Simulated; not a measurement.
The multiplicity was assumed; other spin states weren't computed.

**CoH18N6 (charge +2) (charge 2, multiplicity 4)**

Calculation: r2SCAN-D4/def2-TZVP // PBE-D3(BJ)/def2-SVP.

* **highest occupied spin orbital**: -12.78 eV
* **charge on the central atom (Mulliken)**: 0.71 e
* **total energy**: -46849.75 eV
* **cost**: roughly 6 core-minutes

```xyz
25

Co    -0.0001    -0.0060     0.0058
N      2.2172    -0.0236     0.0724
H      2.6529     0.8888     0.2844
H      2.6140    -0.6620     0.7813
H      2.6760    -0.3161    -0.8062
N      0.0799     2.2139    -0.0590
H      0.3903     2.6692     0.8151
H      0.7334     2.5748    -0.7730
H     -0.8118     2.6861    -0.2818
N     -0.0295     0.0253     2.2193
H      0.8621     0.2894     2.6695
H     -0.7103     0.7008     2.6044
H     -0.2870    -0.8662     2.6734
N     -2.2178    -0.0554     0.0072
H     -2.6718     0.8276     0.2939
H     -2.6488    -0.2668    -0.9075
H     -2.6247    -0.7591     0.6449
N      0.0129    -2.2197    -0.0135
H      0.2610    -2.6710     0.8820
H     -0.8800    -2.6648    -0.2816
H      0.6957    -2.6131    -0.6824
N     -0.0628     0.0478    -2.2149
H      0.8340     0.2614    -2.6816
H     -0.3765    -0.8263    -2.6680
H     -0.7082     0.7649    -2.5842
```
Charge +2, spin multiplicity 4.
